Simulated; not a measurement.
# Molecular dynamics of BClH4O

input.yaml

```yaml
crystal:
  periodic: [false, false, false]
  atoms:
    - { symbol: B, position_ang: [0.436735, -0.509185, 0.39934] }
    - { symbol: O, position_ang: [0.142868, -0.144086, -0.958724] }
    - { symbol: H, position_ang: [1.427227, -0.066729, 0.84097] }
    - { symbol: H, position_ang: [-0.171076, -1.374379, 0.910896] }
    - { symbol: H, position_ang: [-0.354306, 1.043465, -0.559042] }
    - { symbol: Cl, position_ang: [-0.821596, 1.729934, 0.647637] }
    - { symbol: H, position_ang: [-0.659853, -0.678923, -1.281077] }
magnetization:
  spin_polarized: true
basis:
  gaussian: { orbitals: STO-3G }
hamiltonian:
  xc: b3lyp
  dispersion: d4
md:
  timestep: 0.5
  n_steps: 200
  ensemble: nve
  temperature: 300.0
  initial_velocities: maxwell_boltzmann
  seed: 8792
```

Run as:

```bash
$ dft run input.yaml --threads 1 --pin off --max-ram 2048MiB --backend cpu --events-out ev --progress --plain --runs-dir out
```

It starts at the highest image of a converged band, a first-order saddle point between two minima.

Output, in part (step lines, the closing report, with atoms numbered from 0):

```
md step     0: t =     0.00 fs  T =   300.0 K  F+E_penalty+E_count = -15138.05829260 eV  E_kin = 0.193890 eV  conserved = -15137.86440260 eV  (21 SCF iters)
[... lines left out ...]
Total energy: -15138.31609746 eV, -556.3228554625 hartree
Atom 0 at     0.656304    -0.915742     0.219516 Å, force    -0.141135    -1.324340    -0.535939 eV/Å
Atom 1 at     0.169355    -0.222775    -0.870732 Å, force    -0.148200     0.348713     0.772148 eV/Å
Atom 2 at     1.486212    -0.379322     0.814881 Å, force     0.434991     0.217959     0.421799 eV/Å
Atom 3 at     0.284078    -2.040978     0.427641 Å, force     0.189216     0.841200    -0.018186 eV/Å
Atom 4 at    -0.242007     1.135898    -0.291292 Å, force    -0.396445    -0.116200     0.248447 eV/Å
Atom 5 at    -0.918797     1.915638     0.667827 Å, force     0.237675     0.065580    -0.399935 eV/Å
Atom 6 at    -0.642988    -0.714184    -1.217687 Å, force    -0.176102    -0.032912    -0.488333 eV/Å
Dipole moment:     0.056089    -0.675609    -0.531357 e Å
```

The steps, from the saved trajectory:

```json
{"time (fs)": "0.0", "T (K)": "300", "potential energy less start (eV)": "0.000", "conserved less start (meV/atom)": "0.00"}
{"time (fs)": "3.0", "T (K)": "136", "potential energy less start (eV)": "0.108", "conserved less start (meV/atom)": "0.29"}
{"time (fs)": "6.0", "T (K)": "157", "potential energy less start (eV)": "0.093", "conserved less start (meV/atom)": "0.13"}
{"time (fs)": "9.0", "T (K)": "86", "potential energy less start (eV)": "0.140", "conserved less start (meV/atom)": "0.21"}
{"time (fs)": "12.0", "T (K)": "107", "potential energy less start (eV)": "0.126", "conserved less start (meV/atom)": "0.17"}
{"time (fs)": "15.0", "T (K)": "177", "potential energy less start (eV)": "0.080", "conserved less start (meV/atom)": "0.08"}
{"time (fs)": "18.0", "T (K)": "110", "potential energy less start (eV)": "0.125", "conserved less start (meV/atom)": "0.27"}
{"time (fs)": "21.0", "T (K)": "249", "potential energy less start (eV)": "0.033", "conserved less start (meV/atom)": "0.04"}
{"time (fs)": "24.0", "T (K)": "106", "potential energy less start (eV)": "0.127", "conserved less start (meV/atom)": "0.33"}
{"time (fs)": "27.0", "T (K)": "197", "potential energy less start (eV)": "0.067", "conserved less start (meV/atom)": "0.08"}
{"time (fs)": "30.0", "T (K)": "103", "potential energy less start (eV)": "0.129", "conserved less start (meV/atom)": "0.22"}
{"time (fs)": "33.0", "T (K)": "145", "potential energy less start (eV)": "0.101", "conserved less start (meV/atom)": "0.15"}
{"time (fs)": "36.0", "T (K)": "171", "potential energy less start (eV)": "0.084", "conserved less start (meV/atom)": "0.10"}
{"time (fs)": "39.0", "T (K)": "99", "potential energy less start (eV)": "0.131", "conserved less start (meV/atom)": "0.25"}
{"time (fs)": "42.0", "T (K)": "197", "potential energy less start (eV)": "0.067", "conserved less start (meV/atom)": "0.10"}
{"time (fs)": "45.0", "T (K)": "124", "potential energy less start (eV)": "0.116", "conserved less start (meV/atom)": "0.31"}
{"time (fs)": "48.0", "T (K)": "261", "potential energy less start (eV)": "0.025", "conserved less start (meV/atom)": "0.03"}
{"time (fs)": "51.0", "T (K)": "148", "potential energy less start (eV)": "0.100", "conserved less start (meV/atom)": "0.24"}
{"time (fs)": "54.0", "T (K)": "185", "potential energy less start (eV)": "0.075", "conserved less start (meV/atom)": "0.13"}
{"time (fs)": "57.0", "T (K)": "158", "potential energy less start (eV)": "0.093", "conserved less start (meV/atom)": "0.14"}
{"time (fs)": "60.0", "T (K)": "108", "potential energy less start (eV)": "0.126", "conserved less start (meV/atom)": "0.26"}
{"time (fs)": "63.0", "T (K)": "209", "potential energy less start (eV)": "0.060", "conserved less start (meV/atom)": "0.11"}
{"time (fs)": "66.0", "T (K)": "169", "potential energy less start (eV)": "0.087", "conserved less start (meV/atom)": "0.27"}
{"time (fs)": "69.0", "T (K)": "335", "potential energy less start (eV)": "-0.022", "conserved less start (meV/atom)": "0.03"}
{"time (fs)": "72.0", "T (K)": "253", "potential energy less start (eV)": "0.033", "conserved less start (meV/atom)": "0.26"}
{"time (fs)": "75.0", "T (K)": "319", "potential energy less start (eV)": "-0.011", "conserved less start (meV/atom)": "0.11"}
{"time (fs)": "78.0", "T (K)": "279", "potential energy less start (eV)": "0.015", "conserved less start (meV/atom)": "0.19"}
{"time (fs)": "81.0", "T (K)": "281", "potential energy less start (eV)": "0.014", "conserved less start (meV/atom)": "0.24"}
{"time (fs)": "84.0", "T (K)": "414", "potential energy less start (eV)": "-0.073", "conserved less start (meV/atom)": "0.08"}
{"time (fs)": "87.0", "T (K)": "389", "potential energy less start (eV)": "-0.055", "conserved less start (meV/atom)": "0.26"}
{"time (fs)": "90.0", "T (K)": "574", "potential energy less start (eV)": "-0.176", "conserved less start (meV/atom)": "0.05"}
{"time (fs)": "93.0", "T (K)": "531", "potential energy less start (eV)": "-0.147", "conserved less start (meV/atom)": "0.29"}
{"time (fs)": "96.0", "T (K)": "670", "potential energy less start (eV)": "-0.239", "conserved less start (meV/atom)": "0.07"}
{"time (fs)": "99.0", "T (K)": "609", "potential energy less start (eV)": "-0.198", "conserved less start (meV/atom)": "0.24"}
```

All steps were run. The conserved energy stayed within 0.33 meV per atom of its start (net change 0.076 meV per atom), so the integration is sound. A run of 0.1 ps of so small a system gives no equilibrium averages. The orbitals stay closed-shell, which can raise the energy where a bond breaks towards radicals; this wasn't checked here. Limits of this set-up: minimal basis.

The step under study would form B1–Cl6, O2–H5 and break B1–O2, H5–Cl6. These pairs go: B1–Cl6 2.58 → 3.27 Å, O2–H5 1.35 → 1.53 Å, B1–O2 1.44 → 1.38 Å, H5–Cl6 1.46 → 1.41 Å. In the last frame they stand as before the step (other bonds may differ from the relaxed reactants and products). It ends as BH3O + ClH. Pairs count as bonded within 1.25 times the sum of covalent radii (0.12 Å more for H–H).

Last frame:

```xyz
7
Properties=species:S:1:pos:R:3
B 0.656 -0.916 0.220
O 0.169 -0.223 -0.871
H 1.486 -0.379 0.815
H 0.284 -2.041 0.428
H -0.242 1.136 -0.291
Cl -0.919 1.916 0.668
H -0.643 -0.714 -1.218
```

Run time: 3 min on 1 thread of Intel(R) Xeon(R) Platinum 8488C (Sapphire Rapids), with other jobs on the host, peak memory 0.12 GiB.
